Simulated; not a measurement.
Born–Oppenheimer molecular dynamics of AlClFH₃ (6 atoms, charge 0, multiplicity 1). It starts at the highest image of a converged band, a first-order saddle point between two minima.

All numbers below come from RKS PBE0-D4/6-31G* in the program.

```json
{
  "ensemble": "NVE (velocity Verlet)",
  "time step": "0.5 fs",
  "steps asked": "200",
  "starting velocities drawn for": "100 K",
  "seed": "7853"
}
```

Frames 1 fs apart, positions in Å, forces in eV/Å.

Velocities at 0.0 fs (Å/ps):

```
Al 1.78 -0.74 2.34
Cl -0.39 0.44 -0.45
H 3.13 6.83 -9.67
H 6.25 -2.62 -13.75
H 2.75 -13.14 -4.18
F -2.44 0.71 -1.02
```

```xyz
6
Properties=species:S:1:pos:R:3:forces:R:3 time_fs=0.0 energy_less_start_eV=0.000 T=100
Al -0.656 -0.091 -0.152 -0.01 0.01 -0.02
Cl 1.438 1.033 -0.519 -0.01 0.00 0.00
H -0.925 -1.034 -1.390 0.00 0.00 0.00
H -1.644 0.936 0.532 0.00 0.00 0.00
H 1.318 -0.013 0.504 0.00 0.01 0.00
F 0.469 -0.831 1.025 0.01 -0.02 0.03
6
Properties=species:S:1:pos:R:3:forces:R:3 time_fs=1.0 energy_less_start_eV=0.002 T=96
Al -0.655 -0.091 -0.149 0.01 -0.05 -0.23
Cl 1.437 1.034 -0.519 0.00 -0.05 0.03
H -0.922 -1.027 -1.400 0.01 0.02 0.06
H -1.638 0.933 0.518 -0.10 0.09 0.08
H 1.321 -0.026 0.499 -0.01 0.07 -0.03
F 0.467 -0.831 1.024 0.08 -0.08 0.08
6
Properties=species:S:1:pos:R:3:forces:R:3 time_fs=2.0 energy_less_start_eV=0.007 T=86
Al -0.653 -0.092 -0.147 0.02 -0.09 -0.43
Cl 1.437 1.034 -0.519 0.01 -0.10 0.07
H -0.919 -1.020 -1.409 0.02 0.03 0.11
H -1.633 0.932 0.505 -0.18 0.17 0.16
H 1.324 -0.039 0.495 -0.02 0.13 -0.05
F 0.465 -0.830 1.023 0.14 -0.14 0.14
6
Properties=species:S:1:pos:R:3:forces:R:3 time_fs=3.0 energy_less_start_eV=0.014 T=73
Al -0.651 -0.093 -0.145 0.01 -0.10 -0.59
Cl 1.437 1.035 -0.520 0.02 -0.15 0.09
H -0.915 -1.013 -1.417 0.03 0.04 0.16
H -1.629 0.932 0.494 -0.24 0.23 0.21
H 1.326 -0.050 0.490 -0.02 0.18 -0.07
F 0.462 -0.829 1.022 0.20 -0.20 0.20
6
Properties=species:S:1:pos:R:3:forces:R:3 time_fs=4.0 energy_less_start_eV=0.020 T=61
Al -0.649 -0.094 -0.143 -0.03 -0.07 -0.69
Cl 1.436 1.035 -0.520 0.04 -0.18 0.11
H -0.911 -1.005 -1.423 0.04 0.03 0.18
H -1.628 0.934 0.485 -0.26 0.24 0.24
H 1.329 -0.059 0.484 -0.02 0.23 -0.09
F 0.460 -0.829 1.021 0.24 -0.26 0.25
6
Properties=species:S:1:pos:R:3:forces:R:3 time_fs=5.0 energy_less_start_eV=0.025 T=52
Al -0.647 -0.095 -0.141 -0.10 0.00 -0.74
Cl 1.436 1.035 -0.521 0.05 -0.21 0.13
H -0.907 -0.997 -1.428 0.04 0.01 0.18
H -1.629 0.938 0.478 -0.24 0.22 0.24
H 1.331 -0.066 0.478 -0.01 0.28 -0.10
F 0.458 -0.829 1.020 0.28 -0.30 0.29
6
Properties=species:S:1:pos:R:3:forces:R:3 time_fs=6.0 energy_less_start_eV=0.027 T=48
Al -0.646 -0.096 -0.140 -0.21 0.11 -0.73
Cl 1.435 1.036 -0.521 0.07 -0.22 0.13
H -0.903 -0.989 -1.431 0.03 -0.01 0.17
H -1.633 0.945 0.473 -0.19 0.15 0.22
H 1.333 -0.071 0.470 0.00 0.31 -0.10
F 0.456 -0.828 1.020 0.30 -0.34 0.32
6
Properties=species:S:1:pos:R:3:forces:R:3 time_fs=7.0 energy_less_start_eV=0.028 T=46
Al -0.644 -0.096 -0.139 -0.33 0.24 -0.67
Cl 1.435 1.036 -0.521 0.09 -0.22 0.13
H -0.898 -0.981 -1.433 0.02 -0.05 0.14
H -1.638 0.953 0.470 -0.10 0.06 0.17
H 1.335 -0.072 0.462 0.02 0.34 -0.10
F 0.454 -0.828 1.020 0.30 -0.37 0.34
6
Properties=species:S:1:pos:R:3:forces:R:3 time_fs=8.0 energy_less_start_eV=0.028 T=45
Al -0.642 -0.097 -0.138 -0.45 0.37 -0.58
Cl 1.435 1.036 -0.521 0.11 -0.21 0.11
H -0.893 -0.973 -1.433 0.01 -0.08 0.09
H -1.645 0.961 0.469 -0.01 -0.04 0.12
H 1.337 -0.070 0.452 0.05 0.35 -0.09
F 0.453 -0.829 1.019 0.29 -0.39 0.34
6
Properties=species:S:1:pos:R:3:forces:R:3 time_fs=9.0 energy_less_start_eV=0.029 T=44
Al -0.641 -0.098 -0.137 -0.56 0.48 -0.45
Cl 1.435 1.036 -0.522 0.13 -0.18 0.09
H -0.888 -0.966 -1.432 0.00 -0.12 0.03
H -1.651 0.969 0.470 0.09 -0.13 0.06
H 1.340 -0.065 0.442 0.09 0.35 -0.07
F 0.451 -0.829 1.019 0.25 -0.40 0.34
6
Properties=species:S:1:pos:R:3:forces:R:3 time_fs=10.0 energy_less_start_eV=0.029 T=44
Al -0.640 -0.098 -0.137 -0.65 0.55 -0.32
Cl 1.434 1.036 -0.522 0.16 -0.12 0.04
H -0.883 -0.961 -1.431 -0.01 -0.15 -0.02
H -1.657 0.976 0.470 0.17 -0.21 0.01
H 1.343 -0.057 0.431 0.13 0.33 -0.04
F 0.450 -0.829 1.020 0.20 -0.40 0.32
6
Properties=species:S:1:pos:R:3:forces:R:3 time_fs=11.0 energy_less_start_eV=0.028 T=46
Al -0.639 -0.098 -0.136 -0.70 0.57 -0.19
Cl 1.434 1.036 -0.522 0.20 -0.04 -0.02
H -0.878 -0.956 -1.430 -0.02 -0.17 -0.07
H -1.661 0.981 0.471 0.22 -0.27 -0.02
H 1.348 -0.045 0.420 0.17 0.28 0.01
F 0.448 -0.830 1.020 0.14 -0.38 0.29
```

Of the whole run (100 fs, mean temperature of the second half 182 K): The conserved energy stayed within 0.034 meV per atom of its start (net change -0.025 meV per atom), so the integration is sound. The system heated up, since it started high on the potential surface and ran downhill. A run of 0.1 ps of so small a system gives no equilibrium averages. The orbitals stay closed-shell, which can raise the energy where a bond breaks towards radicals; this wasn't checked here.

The run took 6.9 min on 1 thread of Intel(R) Xeon(R) Platinum 8259CL CPU @ 2.50GHz (Skylake/Cascade Lake) (shared host), peak memory 0.17 GiB.
